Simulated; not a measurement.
Species: Si$_{2}$H$_{3}$Cl$_{2}$, net charge 0, doublet state. SMILES: Cl[SiH][SiH2]Cl
Geometry from a B3LYP-D3(BJ)/def2-TZVP optimisation:
```xyz
7

Cl     2.3247    -1.3550    -0.0839
Si     1.1177     0.3050     0.2451
Si    -1.1104    -0.3105    -0.1441
Cl    -2.2548     1.4041     0.0775
H      1.5942     1.3899    -0.6533
H     -1.3368    -0.8429    -1.5070
H     -1.5479    -1.3055     0.8562
```
Charge 0, spin multiplicity 2.

Wanted: enthalpy of formation at 298 K, in kcal/mol. Conventions: frozen cores in correlated levels; UHF or UKS for open shells; LANL2DZ with its own core potentials from Na on; no dispersion term unless named; non-relativistic; no spin-orbit coupling. Basis-set limits of correlation are two-point, X^-3; Hartree-Fock from the larger set. First-principles rows: single points at B3LYP-D3(BJ) geometries, with unscaled harmonic terms from B3LYP/6-31G* at its own minima, enthalpies of formation by atomisation with measured atoms.

```csv
species,coefficient,"E at B3LYP/LANL2DZ, Eh","E at B3LYP/def2-TZVPD, Eh","H(298 K) - E, kcal/mol"
Cl[SiH][SiH2]Cl,+1,-39.46210,-1501.35836,22.82
Cl atom,-2,-14.89606,-460.16775,-
H atom,-3,-0.49891,-0.50215,-
Si atom,-2,-3.76347,-289.39218,-
```

The atoms take no thermal term, since their enthalpies of formation at 0 K are used: the result is the sum of coefficient times E, plus the molecule's thermal term, plus number times (enthalpy of formation minus H(298) - H(0)) over the atoms. Measured values of the atoms (G2/97 table in ASE), kcal/mol:

```tsv
atom	number	enthalpy of formation of the gas at 0 K	H(298) - H(0) of the element's standard state
Cl	2	28.59	1.10
H	3	51.63	1.01
Si	2	106.60	0.76
```

Coupled cluster is a level with limits of its own, used here on species with T1 under 0.025 (0.045 for open shells) and stable references: CCSD(T)/CBS(aug-cc-pV(T+d)Z,aug-cc-pV(Q+d)Z). Value to compare with, CCSD(T)/CBS(aug-cc-pV(T+d)Z,aug-cc-pV(Q+d)Z): -32.7 kcal/mol. 1 Eh = 627.5095 kcal/mol.

Problem. Compute it at each level from the table, and compare with CCSD(T)/CBS(aug-cc-pV(T+d)Z,aug-cc-pV(Q+d)Z).

Solution. 
- B3LYP/LANL2DZ: the sum of coefficient times E is -0.64631 Eh, or -405.57 kcal/mol; the thermal terms add 22.82; the atoms' measured terms add 418.52. Result: 35.8 kcal/mol. Its difference against CCSD(T)/CBS(aug-cc-pV(T+d)Z,aug-cc-pV(Q+d)Z) is 68.5 kcal/mol.
- B3LYP/def2-TZVPD: the sum of coefficient times E is -0.73205 Eh, or -459.37 kcal/mol; the thermal terms add 22.82; the atoms' measured terms add 418.52. Result: -18.0 kcal/mol. Its difference against CCSD(T)/CBS(aug-cc-pV(T+d)Z,aug-cc-pV(Q+d)Z) is 14.7 kcal/mol.
